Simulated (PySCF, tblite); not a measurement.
# C3H12F2O3, a solvent cluster as drawn: infrared bands, NMR shifts, interaction energy and core binding energies, part 3 of 4

tblite 0.8.0 and PySCF 2.14.0. Atoms count from 0, parts from 1.

## 6. Core holes by ΔSCF: SCAN, X2C

The job: settings as JSON, then the geometry in Å.

```
{"job": {"kind": "xps", "holes": 3}, "charge": 0, "multiplicity": 1, "parts": [{"atoms": "0-1", "charge": 0, "multiplicity": 1}, {"atoms": "2-7", "charge": 0, "multiplicity": 1}, {"atoms": "8-13", "charge": 0, "multiplicity": 1}, {"atoms": "14-19", "charge": 0, "multiplicity": 1}]}
F      0.336176     0.328700    -0.111997
F     -0.871498    -0.377193    -0.133466
C     -0.566600     2.334800    -3.218642
O     -1.258292     1.907767    -2.080922
H     -1.105862     3.130680    -3.747754
H     -0.381939     1.507464    -3.916856
H      0.394568     2.725787    -2.885548
H     -2.138204     1.591442    -2.357889
C     -3.661547    -0.458901    -3.230234
O     -3.581491     0.941494    -3.345434
H     -2.751916    -0.944853    -3.599067
H     -4.523205    -0.857226    -3.774864
H     -3.775992    -0.684586    -2.170998
H     -3.479473     1.173395    -4.284395
C     -2.628578     0.694393    -7.081986
O     -2.885500     1.592838    -6.024970
H     -1.685723     0.158825    -6.932558
H     -2.599616     1.209730    -8.046080
H     -3.448297    -0.021513    -7.088028
H     -2.191137     2.260082    -6.000607
```

With the program's defaults for keys left out, this is: delta-SCF UKS SCAN, pcX-2 on the ionised atom, pcseg-1 elsewhere, spin-free X2C.

Standard output:

```text
ground state, core basis on atom 3 (O), 203 functions
  cycle   1  E = -546.58800671  |g| = 1.03e+00
  cycle   2  E = -543.93050991  |g| = 2.88e+00
  cycle   3  E = -546.64791962  |g| = 8.85e-01
  cycle   4  E = -546.76605283  |g| = 3.16e-01
  cycle   5  E = -546.77433134  |g| = 2.42e-01
  cycle   6  E = -546.78464220  |g| = 4.94e-02
  cycle   7  E = -546.78494664  |g| = 2.75e-02
  cycle   8  E = -546.78504682  |g| = 1.36e-02
  cycle   9  E = -546.78507462  |g| = 3.38e-03
  cycle  10  E = -546.78507639  |g| = 7.16e-04
  cycle  11  E = -546.78507713  |g| = 3.54e-04
  E(ground) = -546.79694833 Eh
hole in O 1s of atom 3
  cycle   1  E = -526.22504167  |g| = 2.21e+00
  cycle   2  E = -524.97733501  |g| = 2.45e+00
  cycle   3  E = -526.78953980  |g| = 7.63e-01
  cycle   4  E = -526.97076371  |g| = 3.99e-01
  cycle   5  E = -527.02184824  |g| = 1.25e-01
  cycle   6  E = -527.02563735  |g| = 7.43e-02
  cycle   7  E = -527.02718116  |g| = 3.40e-02
  cycle   8  E = -527.02756416  |g| = 7.27e-03
  cycle   9  E = -527.02758748  |g| = 2.05e-03
  cycle  10  E = -527.02758789  |g| = 1.59e-03
  cycle  11  E = -527.02758907  |g| = 3.74e-04
  E(ion) = -527.04017808 Eh   <S^2> = 0.7614   hole on atom = 1.000   binding energy = 537.609 eV
ground state, core basis on atom 9 (O), 203 functions
  cycle   1  E = -546.78332496  |g| = 9.46e-02
  cycle   2  E = -546.78308925  |g| = 4.69e-02
  cycle   3  E = -546.78299290  |g| = 5.28e-02
  cycle   4  E = -546.78346623  |g| = 4.11e-03
  cycle   5  E = -546.78346823  |g| = 2.39e-03
  cycle   6  E = -546.78347089  |g| = 4.14e-04
  E(ground) = -546.79522827 Eh
hole in O 1s of atom 9
  cycle   1  E = -526.19017702  |g| = 2.22e+00
  cycle   2  E = -523.59431726  |g| = 2.75e+00
  cycle   3  E = -526.40263163  |g| = 1.18e+00
  cycle   4  E = -526.95426742  |g| = 3.59e-01
  cycle   5  E = -526.97394250  |g| = 2.49e-01
  cycle   6  E = -526.98761995  |g| = 1.57e-01
  cycle   7  E = -526.99539926  |g| = 3.64e-02
  cycle   8  E = -526.99589981  |g| = 6.33e-03
  cycle   9  E = -526.99591582  |g| = 1.47e-03
  cycle  10  E = -526.99591765  |g| = 1.15e-03
  cycle  11  E = -526.99591780  |g| = 3.38e-04
  E(ion) = -527.00815685 Eh   <S^2> = 0.7619   hole on atom = 1.000   binding energy = 538.434 eV
ground state, core basis on atom 15 (O), 203 functions
  cycle   1  E = -546.78326963  |g| = 9.94e-02
  cycle   2  E = -546.78264430  |g| = 7.27e-02
  cycle   3  E = -546.78307848  |g| = 5.31e-02
  cycle   4  E = -546.78357183  |g| = 5.49e-03
  cycle   5  E = -546.78357625  |g| = 2.35e-03
  cycle   6  E = -546.78357563  |g| = 5.22e-04
  cycle   7  E = -546.78357636  |g| = 7.75e-05
  E(ground) = -546.79525292 Eh
hole in O 1s of atom 15
  cycle   1  E = -526.15047855  |g| = 2.21e+00
  cycle   2  E = -519.80591994  |g| = 3.39e+00
  cycle   3  E = -522.87298375  |g| = 2.04e+00
  cycle   4  E = -519.57772303  |g| = 2.36e+00
  cycle   5  E = -524.83767765  |g| = 1.58e+00
  cycle   6  E = -526.82448867  |g| = 5.26e-01
  cycle   7  E = -526.91070694  |g| = 2.79e-01
  cycle   8  E = -526.93175655  |g| = 2.01e-01
  cycle   9  E = -526.94339426  |g| = 1.17e-01
  cycle  10  E = -526.94704428  |g| = 7.59e-02
  cycle  11  E = -526.94878342  |g| = 4.07e-02
  cycle  12  E = -526.94905194  |g| = 3.11e-02
  cycle  13  E = -526.94924860  |g| = 2.00e-02
  cycle  14  E = -526.94939672  |g| = 3.71e-03
  cycle  15  E = -526.94940161  |g| = 9.88e-04
  cycle  16  E = -526.94940333  |g| = 2.82e-04
  E(ion) = -526.96194126 Eh   <S^2> = 0.7621   hole on atom = 1.000   binding energy = 539.692 eV

== part 2 alone, relaxed ==
ground state, core basis on atom 1 (O), 79 functions
  cycle   1  E = -115.67370579  |g| = 6.99e-01
  cycle   2  E = -115.49814216  |g| = 1.22e+00
  cycle   3  E = -115.75885562  |g| = 8.25e-02
  cycle   4  E = -115.75983968  |g| = 3.54e-02
  cycle   5  E = -115.76013747  |g| = 9.26e-03
  cycle   6  E = -115.76015342  |g| = 1.45e-03
  cycle   7  E = -115.76015403  |g| = 1.10e-04
  E(ground) = -115.76199778 Eh
hole in O 1s of atom 1
  cycle   1  E = -95.16390221  |g| = 2.21e+00
  cycle   2  E = -94.85955861  |g| = 2.11e+00
  cycle   3  E = -95.92288279  |g| = 3.50e-01
  cycle   4  E = -95.95183120  |g| = 5.37e-02
  cycle   5  E = -95.95269178  |g| = 2.71e-02
  cycle   6  E = -95.95302065  |g| = 6.15e-03
  cycle   7  E = -95.95303733  |g| = 1.20e-03
  cycle   8  E = -95.95303815  |g| = 3.27e-04
  E(ion) = -95.95498183 Eh   <S^2> = 0.7616   hole on atom = 1.000   binding energy = 538.976 eV
```

Run time: 65 s. Hardware: 1 thread of Arm Neoverse V1, shared host; peak memory 0.48 GiB.

The holes in one table. −ε is the ground-state orbital energy:

```tsv
hole	stands for	environment	ΔSCF (eV)	−ε (eV)	⟨S²⟩
O1s on O3	O3	oxygen bonded to C, H	537.61	515.5	0.761
O1s on O9	O9	oxygen bonded to C, H	538.43	516.4	0.762
O1s on O15	O15	oxygen bonded to C, H	539.69	517.5	0.762
```

Against the parts alone, each relaxed by itself:

```tsv
hole	alone (eV)	in the cluster	change (eV)
O1s on O3	538.98	537.61	-1.37
O1s on O9	538.98	538.43	-0.54
O1s on O15	538.98	539.69	+0.72
```

## 7. Counterpoise and decomposition: PBE0-D4/def2-SVP

The job, as its differences from that of step 6:

```diff
@@ -1,2 +1,2 @@
-{"job": {"kind": "xps", "holes": 3}, "charge": 0, "multiplicity": 1, "parts": [{"atoms": "0-1", "charge": 0, "multiplicity": 1}, {"atoms": "2-7", "charge": 0, "multiplicity": 1}, {"atoms": "8-13", "charge": 0, "multiplicity": 1}, {"atoms": "14-19", "charge": 0, "multiplicity": 1}]}
+{"job": {"kind": "inter", "xc": "PBE0", "basis": "def2-SVP", "disp": "d4"}, "charge": 0, "multiplicity": 1, "parts": [{"atoms": "0-1", "charge": 0, "multiplicity": 1}, {"atoms": "2-7", "charge": 0, "multiplicity": 1}, {"atoms": "8-13", "charge": 0, "multiplicity": 1}, {"atoms": "14-19", "charge": 0, "multiplicity": 1}]}
 F      0.336176     0.328700    -0.111997
```

Level: PBE0-D4/def2-SVP interaction energy, counterpoise and uncorrected, gas phase.

Standard output:

```text
part 1, own basis, geometry of the cluster
coarse grid: 2176 points
cycle   1  E = -199.1241403941  dE =  3.230e-02  |g| = 2.435e-01  |ddm| = 1.408e+00
cycle   2  E = -199.1306345727  dE = -6.494e-03  |g| = 1.042e-01  |ddm| = 1.594e-01
cycle   3  E = -199.1320653645  dE = -1.431e-03  |g| = 4.042e-03  |ddm| = 4.725e-02
cycle   4  E = -199.1320672346  dE = -1.870e-06  |g| = 2.147e-03  |ddm| = 3.183e-03
final grid: 23208 points
cycle   5  E = -199.1552879347  dE = -1.455e-06  |g| = 1.502e-03  |ddm| = 2.860e-03
cycle   6  E = -199.1552880631  dE = -1.284e-07  |g| = 1.178e-03  |ddm| = 1.626e-03
cycle   7  E = -199.1552882773  dE = -2.142e-07  |g| = 1.327e-05  |ddm| = 7.079e-04
cycle   8  E = -199.1552882773  dE = -3.658e-11  |g| = 2.340e-06  |ddm| = 1.221e-05
converged SCF energy = -199.1552882773

part 2, own basis, geometry of the cluster
coarse grid: 4656 points
cycle   1  E = -115.4150593132  dE =  6.799e-02  |g| = 5.698e-01  |ddm| = 2.150e+00
cycle   2  E = -115.3668921157  dE =  4.817e-02  |g| = 7.690e-01  |ddm| = 1.019e+00
cycle   3  E = -115.4767547387  dE = -1.099e-01  |g| = 3.940e-02  |ddm| = 6.085e-01
cycle   4  E = -115.4770228879  dE = -2.681e-04  |g| = 1.553e-02  |ddm| = 3.597e-02
cycle   5  E = -115.4770794626  dE = -5.657e-05  |g| = 3.626e-03  |ddm| = 1.507e-02
cycle   6  E = -115.4770824065  dE = -2.944e-06  |g| = 1.921e-04  |ddm| = 2.816e-03
final grid: 43904 points
cycle   7  E = -115.4980926294  dE = -1.024e-05  |g| = 6.391e-03  |ddm| = 1.291e-02
cycle   8  E = -115.4980876379  dE =  4.992e-06  |g| = 8.228e-03  |ddm| = 9.707e-03
cycle   9  E = -115.4981011789  dE = -1.354e-05  |g| = 5.589e-04  |ddm| = 5.465e-03
cycle  10  E = -115.4981012461  dE = -6.717e-08  |g| = 6.830e-05  |ddm| = 5.092e-04
cycle  11  E = -115.4981012470  dE = -9.316e-10  |g| = 8.660e-06  |ddm| = 5.264e-05
converged SCF energy = -115.4981012470

part 3, own basis, geometry of the cluster
coarse grid: 4656 points
cycle   1  E = -115.4144132456  dE =  6.075e-02  |g| = 5.711e-01  |ddm| = 2.148e+00
cycle   2  E = -115.3656405043  dE =  4.877e-02  |g| = 7.718e-01  |ddm| = 1.019e+00
cycle   3  E = -115.4763161681  dE = -1.107e-01  |g| = 4.023e-02  |ddm| = 6.089e-01
cycle   4  E = -115.4765974313  dE = -2.813e-04  |g| = 1.603e-02  |ddm| = 3.715e-02
cycle   5  E = -115.4766580757  dE = -6.064e-05  |g| = 3.563e-03  |ddm| = 1.541e-02
cycle   6  E = -115.4766609063  dE = -2.831e-06  |g| = 1.892e-04  |ddm| = 2.758e-03
final grid: 43904 points
cycle   7  E = -115.4979767068  dE = -9.975e-06  |g| = 6.576e-03  |ddm| = 1.275e-02
cycle   8  E = -115.4979712059  dE =  5.501e-06  |g| = 8.529e-03  |ddm| = 1.003e-02
cycle   9  E = -115.4979857604  dE = -1.455e-05  |g| = 5.781e-04  |ddm| = 5.661e-03
cycle  10  E = -115.4979858324  dE = -7.204e-08  |g| = 6.507e-05  |ddm| = 5.214e-04
cycle  11  E = -115.4979858333  dE = -8.439e-10  |g| = 8.159e-06  |ddm| = 4.969e-05
converged SCF energy = -115.4979858333

part 4, own basis, geometry of the cluster
coarse grid: 4656 points
cycle   1  E = -115.4144629403  dE =  6.294e-02  |g| = 5.720e-01  |ddm| = 2.149e+00
cycle   2  E = -115.3664005529  dE =  4.806e-02  |g| = 7.700e-01  |ddm| = 1.016e+00
cycle   3  E = -115.4763088077  dE = -1.099e-01  |g| = 4.047e-02  |ddm| = 6.062e-01
cycle   4  E = -115.4765946454  dE = -2.858e-04  |g| = 1.618e-02  |ddm| = 3.758e-02
cycle   5  E = -115.4766566383  dE = -6.199e-05  |g| = 3.507e-03  |ddm| = 1.550e-02
cycle   6  E = -115.4766593731  dE = -2.735e-06  |g| = 1.847e-04  |ddm| = 2.709e-03
final grid: 43904 points
cycle   7  E = -115.4979725113  dE = -9.575e-06  |g| = 6.739e-03  |ddm| = 1.314e-02
cycle   8  E = -115.4979665620  dE =  5.949e-06  |g| = 8.793e-03  |ddm| = 1.025e-02
cycle   9  E = -115.4979819523  dE = -1.539e-05  |g| = 5.683e-04  |ddm| = 5.815e-03
cycle  10  E = -115.4979820223  dE = -6.997e-08  |g| = 6.752e-05  |ddm| = 5.173e-04
cycle  11  E = -115.4979820232  dE = -9.132e-10  |g| = 8.686e-06  |ddm| = 5.227e-05
converged SCF energy = -115.4979820232

part 1, own basis, relaxed alone
coarse grid: 2176 points
cycle   1  E = -199.1248805653  dE =  2.750e-02  |g| = 2.417e-01  |ddm| = 1.405e+00
cycle   2  E = -199.1312770359  dE = -6.396e-03  |g| = 1.034e-01  |ddm| = 1.578e-01
cycle   3  E = -199.1326880464  dE = -1.411e-03  |g| = 4.011e-03  |ddm| = 4.687e-02
cycle   4  E = -199.1326899079  dE = -1.862e-06  |g| = 2.094e-03  |ddm| = 3.119e-03
final grid: 23208 points
cycle   5  E = -199.1551471807  dE = -1.287e-06  |g| = 1.535e-03  |ddm| = 2.728e-03
cycle   6  E = -199.1551473153  dE = -1.346e-07  |g| = 1.208e-03  |ddm| = 1.644e-03
cycle   7  E = -199.1551475398  dE = -2.245e-07  |g| = 1.626e-05  |ddm| = 7.184e-04
cycle   8  E = -199.1551475399  dE = -3.337e-11  |g| = 4.785e-06  |ddm| = 1.187e-05
converged SCF energy = -199.1551475399

part 2, own basis, relaxed alone
coarse grid: 4656 points
cycle   1  E = -115.4147318979  dE =  6.787e-02  |g| = 5.713e-01  |ddm| = 2.151e+00
cycle   2  E = -115.3671667743  dE =  4.757e-02  |g| = 7.680e-01  |ddm| = 1.016e+00
cycle   3  E = -115.4764302429  dE = -1.093e-01  |g| = 4.011e-02  |ddm| = 6.059e-01
cycle   4  E = -115.4767102924  dE = -2.800e-04  |g| = 1.594e-02  |ddm| = 3.704e-02
cycle   5  E = -115.4767703163  dE = -6.002e-05  |g| = 3.533e-03  |ddm| = 1.533e-02
cycle   6  E = -115.4767730975  dE = -2.781e-06  |g| = 1.854e-04  |ddm| = 2.733e-03
final grid: 43904 points
cycle   7  E = -115.4981253731  dE = -1.064e-05  |g| = 6.649e-03  |ddm| = 1.323e-02
cycle   8  E = -115.4981197606  dE =  5.613e-06  |g| = 8.621e-03  |ddm| = 1.009e-02
cycle   9  E = -115.4981345810  dE = -1.482e-05  |g| = 5.638e-04  |ddm| = 5.710e-03
cycle  10  E = -115.4981346495  dE = -6.856e-08  |g| = 7.092e-05  |ddm| = 5.183e-04
cycle  11  E = -115.4981346505  dE = -1.016e-09  |g| = 8.355e-06  |ddm| = 5.351e-05
cycle  12  E = -115.4981346505  dE = -1.450e-11  |g| = 9.796e-07  |ddm| = 9.261e-06
converged SCF energy = -115.4981346505

part 3, own basis, relaxed alone: E = -115.4981346505 (as before)

part 4, own basis, relaxed alone: E = -115.4981346505 (as before)

cluster
final grid: 154920 points
cycle   1  E = -545.6789141608  dE = -2.355e-02  |g| = 3.380e-02  |ddm| = 6.628e-01
cycle   2  E = -545.6792004965  dE = -2.863e-04  |g| = 3.062e-02  |ddm| = 7.778e-02
cycle   3  E = -545.6793550871  dE = -1.546e-04  |g| = 1.140e-02  |ddm| = 2.754e-02
cycle   4  E = -545.6793722652  dE = -1.718e-05  |g| = 6.113e-03  |ddm| = 9.437e-03
cycle   5  E = -545.6793782941  dE = -6.029e-06  |g| = 1.804e-03  |ddm| = 4.471e-03
cycle   6  E = -545.6793788584  dE = -5.644e-07  |g| = 3.154e-04  |ddm| = 1.283e-03
cycle   7  E = -545.6793788807  dE = -2.226e-08  |g| = 4.817e-05  |ddm| = 2.678e-04
cycle   8  E = -545.6793788812  dE = -4.931e-10  |g| = 2.106e-05  |ddm| = 5.460e-05
converged SCF energy = -545.6793788812

part 1 in the basis of the cluster
final grid: 154920 points
cycle   1  E = -199.1564736154  dE = -1.187e-03  |g| = 4.751e-03  |ddm| = 1.241e-01
cycle   2  E = -199.1564814160  dE = -7.801e-06  |g| = 2.399e-03  |ddm| = 8.586e-03
cycle   3  E = -199.1564821391  dE = -7.230e-07  |g| = 1.181e-03  |ddm| = 2.060e-03
cycle   4  E = -199.1564822375  dE = -9.844e-08  |g| = 8.926e-04  |ddm| = 9.962e-04
cycle   5  E = -199.1564823693  dE = -1.318e-07  |g| = 7.256e-06  |ddm| = 4.648e-04
cycle   6  E = -199.1564823693  dE = -3.598e-11  |g| = 3.140e-06  |ddm| = 1.674e-05
converged SCF energy = -199.1564823693

part 2 in the basis of the cluster
final grid: 154920 points
cycle   1  E = -115.5002753872  dE = -2.178e-03  |g| = 8.601e-03  |ddm| = 1.835e-01
cycle   2  E = -115.5002820279  dE = -6.641e-06  |g| = 9.739e-03  |ddm| = 1.828e-02
cycle   3  E = -115.5002992179  dE = -1.719e-05  |g| = 1.222e-03  |ddm| = 7.227e-03
cycle   4  E = -115.5002994836  dE = -2.657e-07  |g| = 4.021e-04  |ddm| = 1.186e-03
cycle   5  E = -115.5002995235  dE = -3.991e-08  |g| = 3.030e-05  |ddm| = 3.495e-04
cycle   6  E = -115.5002995237  dE = -2.228e-10  |g| = 4.366e-06  |ddm| = 3.408e-05
converged SCF energy = -115.5002995237

part 3 in the basis of the cluster
final grid: 154920 points
cycle   1  E = -115.5023484017  dE = -4.360e-03  |g| = 1.941e-02  |ddm| = 2.884e-01
cycle   2  E = -115.5023581287  dE = -9.727e-06  |g| = 2.333e-02  |ddm| = 3.798e-02
cycle   3  E = -115.5024582180  dE = -1.001e-04  |g| = 2.608e-03  |ddm| = 1.748e-02
cycle   4  E = -115.5024595266  dE = -1.309e-06  |g| = 9.299e-04  |ddm| = 2.845e-03
cycle   5  E = -115.5024597429  dE = -2.163e-07  |g| = 7.990e-05  |ddm| = 8.401e-04
cycle   6  E = -115.5024597445  dE = -1.623e-09  |g| = 1.322e-05  |ddm| = 9.412e-05
cycle   7  E = -115.5024597446  dE = -4.792e-11  |g| = 1.285e-06  |ddm| = 1.649e-05
converged SCF energy = -115.5024597446

part 4 in the basis of the cluster
final grid: 154920 points
cycle   1  E = -115.5019694867  dE = -3.989e-03  |g| = 1.815e-02  |ddm| = 3.019e-01
cycle   2  E = -115.5019851180  dE = -1.563e-05  |g| = 2.133e-02  |ddm| = 3.652e-02
cycle   3  E = -115.5020686495  dE = -8.353e-05  |g| = 2.558e-03  |ddm| = 1.670e-02
cycle   4  E = -115.5020698766  dE = -1.227e-06  |g| = 9.295e-04  |ddm| = 2.848e-03
cycle   5  E = -115.5020700922  dE = -2.156e-07  |g| = 5.451e-05  |ddm| = 8.122e-04
cycle   6  E = -115.5020700930  dE = -8.198e-10  |g| = 1.177e-05  |ddm| = 7.558e-05
converged SCF energy = -115.5020700930

Interaction energy (kcal/mol)
  counterpoise      -14.042
  uncorrected       -21.545
  dispersion part    -2.704
  deformation         0.121
  binding           -13.921

Decomposition of the uncorrected value (kcal/mol)
  electrostatic     -16.954
  Pauli              13.182
  orbital           -15.070
  dispersion         -2.704

Charge of each part in the cluster: 0.000 -0.030 0.004 0.026
```

Wall time 40 s (1 thread of Arm Neoverse V1, shared host); peak memory 0.61 GiB.

In short: -14.04 kcal/mol with counterpoise, basis-set superposition error 7.50.

(Continued in part 4 of 4.)
